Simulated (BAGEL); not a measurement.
**C2H4OS (thioacetic acid): PBE0/def2-SVP (density fitting with cc-pvqz-jkfit)**

Aim: the energy change on altering one bond length of C2H4OS (thioacetic acid) at PBE0/def2-SVP (density fitting with cc-pvqz-jkfit), from 2 runs. 

The results are computed with BAGEL 1.2.2.

2 further runs of the same task are left out: 2 set aside as unsound or not needed.

**1. The molecule**

The species is C2H4OS (8 atoms), meant as a singlet with charge 0. As SMILES, `CC(=O)S`. The shape is that of a PBE0-D4/def2-TZVP optimisation. This is one conformer, not always the lowest.

Bond lengths: C1–C2 1.502 Å, C2–O3 1.197 Å, C2–S4 1.790 Å, C1–H5 1.089 Å, C1–H6 1.091 Å, C1–H7 1.093 Å, S4–H8 1.343 Å. Angles: C1–C2–O3 124.3°, C1–C2–S4 112.8°, O3–C2–S4 122.9°, C2–C1–H5 109.1°, C2–C1–H6 111.9°, C2–C1–H7 108.4°, C2–S4–H8 94.2°, H5–C1–H6 110.6°, H5–C1–H7 108.7°, H6–C1–H7 108.0°.

**2. A single-point energy at PBE0/def2-SVP (density fitting with cc-pvqz-jkfit)**

The input, dft.json:

```json
{ "bagel" : [

{
  "title" : "molecule",
  "basis" : "svp",
  "df_basis" : "cc-pvqz-jkfit",
  "angstrom" : true,
  "geometry" : [
    { "atom" : "C", "xyz" : [       0.009370,       1.055190,      -0.001860 ] },
    { "atom" : "C", "xyz" : [       0.278630,      -0.411990,      -0.177640 ] },
    { "atom" : "O", "xyz" : [       1.155120,      -0.860900,      -0.857880 ] },
    { "atom" : "S", "xyz" : [      -0.880520,      -1.440710,       0.717560 ] },
    { "atom" : "H", "xyz" : [       0.927940,       1.610960,      -0.185020 ] },
    { "atom" : "H", "xyz" : [      -0.384160,       1.280630,       0.989940 ] },
    { "atom" : "H", "xyz" : [      -0.737970,       1.359090,      -0.739990 ] },
    { "atom" : "H", "xyz" : [      -0.368420,      -2.592290,       0.254890 ] }
  ]
},

{
  "title" : "ks",
  "xc_func" : "pbe0"
},

{
  "title" : "print",
  "file" : "orbitals.molden",
  "orbitals" : true
}

]}
```

Run with:

```console
$ BAGEL_NUM_THREADS=1 BAGEL dft.json > dft.out
```

The program printed:

```text
* using 1 threads per process

  ===============================================================
  ===============================================================

  *** Geometry ***

  { "atom" : "C", "xyz" : [      0.017707,      1.994020,     -0.003515 ] },
  { "atom" : "C", "xyz" : [      0.526534,     -0.778548,     -0.335691 ] },
  { "atom" : "O", "xyz" : [      2.182860,     -1.626865,     -1.621158 ] },
  { "atom" : "S", "xyz" : [     -1.663942,     -2.722547,      1.355992 ] },
  { "atom" : "H", "xyz" : [      1.753552,      3.044273,     -0.349637 ] },
  { "atom" : "H", "xyz" : [     -0.725957,      2.420040,      1.870715 ] },
  { "atom" : "H", "xyz" : [     -1.394561,      2.568308,     -1.398378 ] },
  { "atom" : "H", "xyz" : [     -0.696213,     -4.898718,      0.481672 ] },

  Number of auxiliary basis functions:      670

  Since a DF basis is specified, we compute 2- and 3-index integrals:
    o Being stored without compression. Storage requirement is 0.034 GB

  Number of basis functions:       80
  Number of electrons      :       40

    * METHOD: MOLECULE                             0.39

  *** Kohn-Sham DFT ***

    * Removing 14751 points whose weight is below 1.00e-10
    * Grid points: 104497

  === Nuclear Repulsion ===
   154.2001363182

       - DIIS with orbital gradients will be used.

  === KS iteration (pbe0 / svp) ===
      0       -518.17909331          0.11909166           0.35
      1       -478.83772769          0.16902783           0.34
      2       -518.16348045          0.14665990           0.33
      3       -541.81371041          0.08870743           0.32
      4       -547.84718463          0.07563958           0.30
      5       -550.83783431          0.03517997           0.32
      6       -551.28643189          0.01861637           0.33
      7       -551.40267251          0.01359816           0.33
      8       -551.45364845          0.00886942           0.33
      9       -551.48634185          0.00122603           0.32
     10       -551.48696837          0.00032406           0.32
     11       -551.48704098          0.00009373           0.32
     12       -551.48704479          0.00003448           0.31
     13       -551.48704530          0.00001459           0.31
     14       -551.48704542          0.00000175           0.32
     15       -551.48704542          0.00000059           0.33
     16       -551.48704542          0.00000032           0.33
     17       -551.48704542          0.00000011           0.32
     18       -551.48704542          0.00000002           0.32
     19       -551.48704542          0.00000001           0.33
    * SCF iteration converged.

    * Permanent dipole moment:
           (    0.414648,    -0.396802,    -0.251459) a.u.

    * METHOD: KS                                   6.94

    * METHOD: PRINT                                0.01

  ===============================================================
```

Wall time 7.5 s (1 thread of Arm Neoverse V2, shared host); peak memory 0.41 GiB.

**3. The distorted shape at the same level**

The input, calc.json:

```json
{ "bagel": [

{
  "title": "molecule",
  "basis": "svp",
  "df_basis": "cc-pvqz-jkfit",
  "angstrom": "true",
  "geometry": [
    { "atom": "C", "xyz": [   -0.071407,    1.495339,    0.050873 ] },
    { "atom": "C", "xyz": [    0.278630,   -0.411990,   -0.177640 ] },
    { "atom": "O", "xyz": [    1.155120,   -0.860900,   -0.857880 ] },
    { "atom": "S", "xyz": [   -0.880520,   -1.440710,    0.717560 ] },
    { "atom": "H", "xyz": [    0.847163,    2.051109,   -0.132287 ] },
    { "atom": "H", "xyz": [   -0.464937,    1.720779,    1.042673 ] },
    { "atom": "H", "xyz": [   -0.818747,    1.799239,   -0.687257 ] },
    { "atom": "H", "xyz": [   -0.368420,   -2.592290,    0.254890 ] }
  ]
},
{
  "title": "ks",
  "xc_func": "pbe0"
},
{
  "title": "print",
  "file": "orbitals.molden",
  "orbitals": "true"
}

]}
```

Run with:

```console
$ BAGEL_NUM_THREADS=1 BAGEL calc.json > calc.out
```

The program printed:

```text
* using 1 threads per process

  ===============================================================
  ===============================================================

  *** Geometry ***

  { "atom" : "C", "xyz" : [     -0.134940,      2.825781,      0.096136 ] },
  { "atom" : "C", "xyz" : [      0.526534,     -0.778548,     -0.335691 ] },
  { "atom" : "O", "xyz" : [      2.182860,     -1.626865,     -1.621158 ] },
  { "atom" : "S", "xyz" : [     -1.663942,     -2.722547,      1.355992 ] },
  { "atom" : "H", "xyz" : [      1.600906,      3.876034,     -0.249986 ] },
  { "atom" : "H", "xyz" : [     -0.878604,      3.251801,      1.970366 ] },
  { "atom" : "H", "xyz" : [     -1.547208,      3.400069,     -1.298728 ] },
  { "atom" : "H", "xyz" : [     -0.696213,     -4.898718,      0.481672 ] },

  Number of auxiliary basis functions:      670

  Since a DF basis is specified, we compute 2- and 3-index integrals:
    o Being stored without compression. Storage requirement is 0.034 GB

  Number of basis functions:       80
  Number of electrons      :       40

    * METHOD: MOLECULE                             0.39

  *** Kohn-Sham DFT ***

    * Removing 13806 points whose weight is below 1.00e-10
    * Grid points: 105442

  === Nuclear Repulsion ===
   145.2249252654

       - DIIS with orbital gradients will be used.

  === KS iteration (pbe0 / svp) ===
      0       -515.39881038          0.11300102           0.33
      1       -465.53104063          0.14166037           0.32
      2       -480.24156542          0.14956350           0.32
      3       -537.12976687          0.07037563           0.32
      4       -543.13397924          0.08435942           0.32
      5       -551.01225866          0.02808378           0.33
      6       -551.11163489          0.02267828           0.33
      7       -551.36691881          0.01034141           0.33
      8       -551.38048267          0.00986053           0.32
      9       -551.41033415          0.00734876           0.32
     10       -551.43665526          0.00086250           0.33
     11       -551.43704717          0.00032177           0.32
     12       -551.43709148          0.00005739           0.33
     13       -551.43709286          0.00002106           0.33
     14       -551.43709309          0.00000594           0.32
     15       -551.43709309          0.00000699           0.32
     16       -551.43709310          0.00000231           0.31
     17       -551.43709311          0.00000030           0.32
     18       -551.43709311          0.00000014           0.32
     19       -551.43709311          0.00000003           0.33
     20       -551.43709311          0.00000001           0.33
     21       -551.43709311          0.00000001           0.33
     22       -551.43709311          0.00000000           0.33
    * SCF iteration converged.

    * Permanent dipole moment:
           (    0.415081,    -0.174248,    -0.271095) a.u.

    * METHOD: KS                                   7.91

    * METHOD: PRINT                                0.01

  ===============================================================
```

Run time: 8.7 s. Hardware: 1 thread of Arm Neoverse V2, shared host; peak memory 0.41 GiB.

**4. Summary of results**

At PBE0/def2-SVP (density fitting with cc-pvqz-jkfit):

| quantity | value |
| --- | --- |
| first shape: total energy | -551.48705 Eh |
| first shape: dipole moment | 1.59 D |
| first shape: HOMO energy | -7.58 eV |
| first shape: LUMO energy | -0.40 eV |
| first shape: HOMO–LUMO gap | 7.18 eV |
| distorted shape: total energy | -551.43709 Eh |
| distorted shape: dipole moment | 1.34 D |
| distorted shape: HOMO energy | -7.46 eV |
| distorted shape: LUMO energy | -0.53 eV |
| distorted shape: HOMO–LUMO gap | 6.93 eV |
| energy change with the C1–C2 bond stretched from 1.502 to 1.953 Å | 1.359 eV |

In words: With the C1–C2 bond stretched from 1.502 to 1.953 Å the energy rises by 1.36 eV (31 kcal/mol). The first shape isn't relaxed at this level, so the change isn't measured from a minimum.
